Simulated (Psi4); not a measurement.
# CS2 (carbon disulfide) at SVWN5/cc-pVTZ

Aim: the energy change on altering one bond length of CS2 (carbon disulfide) at SVWN5/cc-pVTZ, from 2 runs. 

The calculation is run with Psi4 1.11.

1 further run of the same task is left out (it didn't finish).

### 1 The molecule

CS2 has 3 atoms, charge 0, and is taken as a singlet. As SMILES, `S=C=S`. The coordinates come from a PBE0-D4/def2-TZVP relaxation.

Bond lengths: S1–C2 1.548 Å, C2–S3 1.548 Å. Angles: S1–C2–S3 180.0°.

### 2 Energy and forces at SVWN5/cc-pVTZ

cs2.in

```
memory 1.6 GB

molecule system {
  0 1
  S      2.56435835    -0.29479728     1.37779932
  C      0.00000000     0.00000000     0.00000000
  S     -2.56435835     0.29479728    -1.37779932
  units bohr
  symmetry c1
  no_reorient
  no_com
}

set basis cc-pVTZ
set puream true
set e_convergence 1e-09
set d_convergence 1e-08
set scf_type pk
set dft_radial_points 99
set dft_spherical_points 590

e_tot, wfn = gradient("scf", dft_functional={"name": "SVWN5", "x_functionals": {"LDA_X": {}}, "c_functionals": {"LDA_C_VWN": {}}}, return_wfn=True)
oeprop(wfn, "QUADRUPOLE", "LOWDIN_CHARGES", "DIPOLE")
print_variables()
```

Command:

```bash
$ psi4 cs2.in cs2.out -n 1
```

cs2.out:

```text
Psi4 1.11 release

gradient() will perform analytic gradient computation.

   => Loading Basis Set <=

    Name: CC-PVTZ
    Role: ORBITAL
    Keyword: BASIS

         ---------------------------------------------------------
                                   SCF
                              RKS Reference
                        1 Threads,   1525 MiB Core
         ---------------------------------------------------------

  ==> Geometry <==

    Molecular point group: c1
    Full point group: D_inf_h

    Geometry (in Bohr), charge = 0, multiplicity = 1:

       Center              X                  Y                   Z               Mass
    ------------   -----------------  -----------------  -----------------  -----------------
         S            2.564358350000    -0.294797280000     1.377799320000    31.972071174400
         C            0.000000000000     0.000000000000     0.000000000000    12.000000000000
         S           -2.564358350000     0.294797280000    -1.377799320000    31.972071174400

  Running in c1 symmetry.

  Rotational constants: A = ************  B =      0.10997  C =      0.10997 [cm^-1]
  Rotational constants: A = ************  B =   3296.71222  C =   3296.71222 [MHz]
  Nuclear repulsion =  109.366273409280979

  Charge       = 0
  Multiplicity = 1
  Electrons    = 38
  Nalpha       = 19
  Nbeta        = 19

  ==> Algorithm <==

  SCF Algorithm Type is PK.
  DIIS enabled.
  MOM disabled.
  Fractional occupation disabled.
  Guess Type is SAD.
  Energy threshold   = 1.00e-09
  Density threshold  = 1.00e-08
  Integral threshold = 1.00e-12

  ==> Primary Basis <==

  Basis Set: CC-PVTZ
    Blend: CC-PVTZ
    Number of shells: 34
    Number of basis functions: 98
    Number of Cartesian functions: 113
    Spherical Harmonics?: true
    Max angular momentum: 3

  ==> DFT Potential <==

   => LibXC <=

    Version 7.1.2

   => Composite Functional: SVWN5 <=

    Slater exchange
    Vosko, Wilk & Nusair (VWN5)

    Deriv               =              1
    GGA                 =          FALSE
    Meta                =          FALSE

    Exchange Hybrid     =          FALSE
    MP2 Hybrid          =          FALSE

   => Exchange Functionals <=

    1.0000         XC_LDA_X

   => Correlation Functionals <=

    1.0000     XC_LDA_C_VWN

   => LibXC Density Thresholds  <==

    XC_LDA_C_VWN:  1.00E-15
    XC_LDA_X:  1.00E-15

   => Molecular Quadrature <=

    Radial Scheme          =       TREUTLER
    Pruning Scheme         =           NONE
    Nuclear Scheme         =       TREUTLER

    Blocking Scheme        =         OCTREE
    BS radius alpha        =              1
    Pruning alpha          =              1
    Radial Points          =             99
    Spherical Points       =            590
    Total Points           =         161280
    Total Blocks           =           1250
    Max Points             =            255
    Max Functions          =             98
    Weights Tolerance      =       1.00E-15

  ==> Integral Setup <==

  Using in-core PK algorithm.
   Calculation information:
      Number of atoms:                   3
      Number of AO shells:              34
      Number of primitives:            146
      Number of atomic orbitals:       113
      Number of basis functions:        98

      Integral cutoff                 1.00e-12
      Number of threads:                 1

  Performing in-core PK
  Using 23537052 doubles for integral storage.
  We computed 176821 shell quartets total.
  Whereas there are 177310 unique shell quartets.

  ==> DiskJK: Disk-Based J/K Matrices <==

    J tasked:                  Yes
    K tasked:                   No
    wK tasked:                  No
    Memory [MiB]:             1036
    Schwarz Cutoff:          1E-12

  Cached 100.0% of DFT collocation blocks in 0.105 [GiB].

  Minimum eigenvalue in the overlap matrix is 8.5862840340E-04.
  Reciprocal condition number of the overlap matrix is 1.8742898914E-04.
    Using symmetric orthogonalization.

  ==> Pre-Iterations <==

  SCF Guess: Superposition of Atomic Densities via on-the-fly atomic UHF (no occupation information).

   -------------------------
    Irrep   Nso     Nmo
   -------------------------
     A         98      98
   -------------------------
    Total      98      98
   -------------------------

  ==> Iterations <==

                        Total Energy        Delta E     RMS |[F,P]|

   @RKS iter SAD:  -831.37921800099980   -8.31379e+02   0.00000e+00
   @RKS iter   1:  -831.19231117845220    1.86907e-01   7.77429e-03 DIIS/ADIIS
   @RKS iter   2:  -830.06587328728779    1.12644e+00   1.43851e-02 DIIS/ADIIS
   @RKS iter   3:  -831.43526967235869   -1.36940e+00   2.88910e-03 DIIS/ADIIS
   @RKS iter   4:  -831.47314365537466   -3.78740e-02   7.02141e-04 DIIS/ADIIS
   @RKS iter   5:  -831.47503261031125   -1.88895e-03   2.17593e-04 DIIS/ADIIS
   @RKS iter   6:  -831.47524589210934   -2.13282e-04   1.47548e-05 DIIS
   @RKS iter   7:  -831.47524667737821   -7.85269e-07   5.24636e-06 DIIS
   @RKS iter   8:  -831.47524682162384   -1.44246e-07   5.00059e-07 DIIS
   @RKS iter   9:  -831.47524682286792   -1.24408e-09   4.10946e-08 DIIS
   @RKS iter  10:  -831.47524682287747   -9.54969e-12   1.70897e-09 DIIS
  Energy and wave function converged.

  ==> Post-Iterations <==

   Electrons on quadrature grid:
      Ntotal   =   37.9999999104 ; deviation = -8.955e-08

    Orbital Energies [Eh]
    ---------------------

    Doubly Occupied:

       1A    -87.777935     2A    -87.777927     3A     -9.901798
       4A     -7.678793     5A     -7.678779     6A     -5.734411
       7A     -5.734409     8A     -5.729966     9A     -5.729966
      10A     -5.729965    11A     -5.729965    12A     -0.787955
      13A     -0.709379    14A     -0.463060    15A     -0.393538
      16A     -0.360009    17A     -0.360009    18A     -0.254120
      19A     -0.254120

    Virtual:

      20A     -0.106057    21A     -0.106057    22A      0.011819
      23A      0.082576    24A      0.158071    25A      0.179789
      26A      0.224244    27A      0.224244    28A      0.225789
      29A      0.242688    30A      0.242688    31A      0.268710
      32A      0.268710    33A      0.309648    34A      0.309648
      35A      0.341299    36A      0.341299    37A      0.346147
      38A      0.346147    39A      0.509278    40A      0.537796
      41A      0.591768    42A      0.591768    43A      0.685997
      44A      0.685997    45A      0.708766    46A      0.801414
      47A      0.909591    48A      1.056111    49A      1.056111
      50A      1.227601    51A      1.428114    52A      1.428114
      53A      1.429060    54A      1.429060    55A      1.496701
      56A      1.496701    57A      1.505043    58A      1.505043
      59A      1.510058    60A      1.510058    61A      1.522387
      62A      1.556236    63A      1.556236    64A      1.567263
      65A      1.567263    66A      1.702376    67A      1.777930
      68A      1.777930    69A      1.789910    70A      1.789910
      71A      1.790791    72A      1.790791    73A      1.814555
      74A      1.838039    75A      1.838039    76A      1.891331
      77A      2.200073    78A      2.200073    79A      2.357783
      80A      2.581910    81A      2.581910    82A      2.603350
      83A      2.603350    84A      2.677166    85A      2.839360
      86A      2.870363    87A      2.870363    88A      2.967832
      89A      2.967832    90A      3.112299    91A      3.112299
      92A      3.492411    93A      3.643321    94A      3.711467
      95A      3.711467    96A      4.090883    97A      5.388265
      98A      8.367358

    Final Occupation by Irrep:
              A
    DOCC [    19 ]
    NA   [    19 ]
    NB   [    19 ]

  @RKS Final Energy:  -831.47524682287747

   => Energetics <=

    Nuclear Repulsion Energy =            109.3662734092809785
    One-Electron Energy =               -1367.7374783976747494
    Two-Electron Energy =                 480.4842799997539942
    DFT Exchange-Correlation Energy =     -53.5883218342375542
    Empirical Dispersion Energy =           0.0000000000000000
    VV10 Nonlocal Energy =                  0.0000000000000000
    Total Energy =                       -831.4752468228774660

Computation Completed

Properties will be evaluated at   0.000000,   0.000000,   0.000000 [a0]

Properties computed using the SCF density matrix

 Multipole Moments:

 ------------------------------------------------------------------------------------
     Multipole            Electronic (a.u.)      Nuclear  (a.u.)        Total (a.u.)
 ------------------------------------------------------------------------------------

 L = 1.  Multiply by 2.5417464519 to convert [e a0] to [Debye]
 Dipole X            :          0.0000000            0.0000000            0.0000000
 Dipole Y            :         -0.0000000            0.0000000           -0.0000000
 Dipole Z            :          0.0000000            0.0000000            0.0000000
 Magnitude           :                                                    0.0000000

 ------------------------------------------------------------------------------------

	total time  =          7 seconds =       0.12 minutes

         ------------------------------------------------------------
                                   SCF GRAD
         ------------------------------------------------------------

  ==> Geometry <==

    Molecular point group: c1
    Full point group: D_inf_h

    Geometry (in Bohr), charge = 0, multiplicity = 1:

       Center              X                  Y                   Z               Mass
    ------------   -----------------  -----------------  -----------------  -----------------
         S            2.564358350000    -0.294797280000     1.377799320000    31.972071174400
         C            0.000000000000     0.000000000000     0.000000000000    12.000000000000
         S           -2.564358350000     0.294797280000    -1.377799320000    31.972071174400

  Nuclear repulsion =  109.366273409280979

  ==> Basis Set <==

  Basis Set: CC-PVTZ
    Blend: CC-PVTZ
    Number of shells: 34
    Number of basis functions: 98
    Number of Cartesian functions: 113
    Spherical Harmonics?: true
    Max angular momentum: 3

  ==> DirectJKGrad: Integral-Direct SCF Gradients <==

    Gradient:                    1
    J tasked:                  Yes
    K tasked:                   No
    wK tasked:                  No
    Integrals threads:           1
    Schwarz Cutoff:          1E-12

  ==> DFT Potential <==

   => LibXC <=

    Version 7.1.2

   => Composite Functional: SVWN5 <=

    Slater exchange
    Vosko, Wilk & Nusair (VWN5)

    Deriv               =              1
    GGA                 =          FALSE
    Meta                =          FALSE

    Exchange Hybrid     =          FALSE
    MP2 Hybrid          =          FALSE

   => Exchange Functionals <=

    1.0000         XC_LDA_X

   => Correlation Functionals <=

    1.0000     XC_LDA_C_VWN

   => LibXC Density Thresholds  <==

    XC_LDA_C_VWN:  1.00E-15
    XC_LDA_X:  1.00E-15

   => Molecular Quadrature <=

    Radial Scheme          =       TREUTLER
    Pruning Scheme         =           NONE
    Nuclear Scheme         =       TREUTLER

    Blocking Scheme        =         OCTREE
    BS radius alpha        =              1
    Pruning alpha          =              1
    Radial Points          =             99
    Spherical Points       =            590
    Total Points           =         161280
    Total Blocks           =           1250
    Max Points             =            255
    Max Functions          =             98
    Weights Tolerance      =       1.00E-15

  -Total Gradient:
     Atom            X                  Y                   Z
    ------   -----------------  -----------------  -----------------
       1       -0.006062068219     0.000696892157    -0.003257077337
       2       -0.000000000077     0.000000000009    -0.000000000041
       3        0.006062068296    -0.000696892166     0.003257077379

	total time  =         16 seconds =       0.27 minutes

Properties will be evaluated at   0.000000,   0.000000,   0.000000 [a0]
OEProp: No title given, name of density matrix used for the following properties is 'SCF density'

 Multipole Moments:

 ------------------------------------------------------------------------------------
     Multipole            Electronic (a.u.)      Nuclear  (a.u.)        Total (a.u.)
 ------------------------------------------------------------------------------------

 L = 1.  Multiply by 2.5417464519 to convert [e a0] to [Debye]
 Dipole X            :          0.0000000            0.0000000            0.0000000
 Dipole Y            :         -0.0000000            0.0000000           -0.0000000
 Dipole Z            :          0.0000000            0.0000000            0.0000000
 Magnitude           :                                                    0.0000000

 L = 2.  Multiply by 1.3450342976 to convert [e a0^2] to [Debye ang]
 Quadrupole XX       :       -232.0491401          210.4298799          -21.6192601
 Quadrupole XY       :         24.0059750          -24.1909077           -0.1849327
 Quadrupole XZ       :       -112.1971548          113.0614781            0.8643233
 Quadrupole YY       :        -25.9876519            2.7809740          -23.2066779
 Quadrupole YZ       :         12.8981256          -12.9974877           -0.0993622
 Quadrupole ZZ       :        -83.5101379           60.7465909          -22.7635470
 Traceless XX        :       -118.2001634          119.1107316            0.9105682
 Traceless YY        :         87.8613247          -88.5381743           -0.6768496
 Traceless ZZ        :         30.3388387          -30.5725573           -0.2337186

 ------------------------------------------------------------------------------------
  Lowdin Charges: (a.u.)
   Center  Symbol    Alpha    Beta     Spin     Total
       1     S     7.82640  7.82640  0.00000  0.34720
       2     C     3.34720  3.34720  0.00000 -0.69441
       3     S     7.82640  7.82640  0.00000  0.34720

  Total alpha = 19.00000, Total beta = 19.00000, Total charge =  0.00000

  Variable Map:
  ----------------------------------------------------------------------------
  "CURRENT ENERGY"              =>    -831.475246822877
  "CURRENT REFERENCE ENERGY"    =>    -831.475246822877
  "DD SOLVATION ENERGY"         =>       0.000000000000
  "DFT FUNCTIONAL TOTAL ENERGY" =>    -831.475246822877
  "DFT TOTAL ENERGY"            =>    -831.475246822877
  "DFT VV10 ENERGY"             =>       0.000000000000
  "DFT XC ENERGY"               =>     -53.588321834238
  "GRID ELECTRONS ALPHA"        =>      18.999999955223
  "GRID ELECTRONS BETA"         =>      18.999999955223
  "GRID ELECTRONS TOTAL"        =>      37.999999910446
  "NUCLEAR REPULSION ENERGY"    =>     109.366273409281
  "ONE-ELECTRON ENERGY"         =>   -1367.737478397675
  "PCM POLARIZATION ENERGY"     =>       0.000000000000
  "PE ENERGY"                   =>       0.000000000000
  "SCF ITERATION ENERGY"        =>    -831.475246822877
  "SCF ITERATIONS"              =>      10.000000000000
  "SCF TOTAL ENERGY"            =>    -831.475246822877
  "TWO-ELECTRON ENERGY"         =>     480.484279999754
  "XC GRID RADIAL POINTS"       =>      99.000000000000
  "XC GRID SPHERICAL POINTS"    =>     590.000000000000
  "XC GRID TOTAL POINTS"        =>  161280.000000000000

  Array Variable Map:
  ----------------------------------------------------------------------------
  "CURRENT DIPOLE"              =>       0.000000001193 ... 0.000000000641 1 by 3
  "CURRENT GRADIENT"            =>      -0.006062068219 ... 0.003257077379 3 by 3
  "DFT TOTAL GRADIENT"          =>      -0.006062068219 ... 0.003257077379 3 by 3
  "DIPOLE"                      =>       0.000000001193 ... 0.000000000641 1 by 3
  "QUADRUPOLE"                  =>     -21.619260144948 ... -22.763546985537 1 by 6
  "SCF DIPOLE"                  =>       0.000000001193 ... 0.000000000641 1 by 3
  "SCF TOTAL ENERGIES"          =>    -831.379218001000 ... -831.475246822877 1 by 11
  "SCF TOTAL GRADIENT"          =>      -0.006062068219 ... 0.003257077379 3 by 3

    Psi4 run time: 0:00:23.16
```

It took 24 s on 1 thread of Intel Xeon 6975P-C (Granite Rapids), shared host; peak memory 0.68 GiB.

(Continued in part 2 of 2.)
